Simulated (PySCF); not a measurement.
Compound: trifluoroethylene, C2HF3.
Geometry (PBE0-D3(BJ)/def2-SVP, Å), atoms numbered from 1 in this order:
```xyz
6
C2HF3 angstrom
F      0.9911    1.4613    0.1465
C      0.6715    0.1754    0.0669
C     -0.5935   -0.2139   -0.0617
F     -1.6220    0.5892   -0.1230
F     -0.9423   -1.4743   -0.1414
H      1.4951   -0.5376    0.1127
```

Level of theory: PySCF, delta-SCF UKS SCAN, pcX-2 on the ionised atom, pcseg-1 elsewhere, spin-free X2C. The ground state was rerun for each ionised atom, in the same mixed basis as its hole state.

```csv
ionised atom,basis functions,E(ground) (Eh),E(ionised) (Eh)
C2,106,-376.41348,-365.62231
C3,106,-376.41774,-365.54016
F1,106,-376.45454,-350.95286
F4,106,-376.45398,-350.92545
F5,106,-376.45334,-350.92269
```

Task: Turn these total energies into binding energies.

Result: E(ionised) − E(ground), at 27.2114 eV a hartree:

```csv
atom,environment,difference (Eh),binding energy (eV)
C2,vinylic C–F carbon,10.79117,293.64
C3,=CF2 carbon,10.87758,295.99
F1,vinyl fluorine,25.50168,693.94
F4,vinyl fluorine,25.52853,694.67
F5,vinyl fluorine,25.53065,694.72
```

Task: How much do the ground-state energies differ, and what would follow from using one of them for all holes?

Result: They run from -376.4545 Eh (core basis on F1) to -376.4135 Eh (on C2), 0.0410 Eh or 1.12 eV apart, for one and the same state in different bases and grids. Pairing the ion of C2 with the ground state of F1 would put its binding energy 1.12 eV too high.

Only 1s holes are shown. Geometry: PBE0-D3(BJ)/def2-SVP; no solvent, vibrations or thermal averaging.

The run took 24 s on an Arm Neoverse N1 with one thread (shared host).
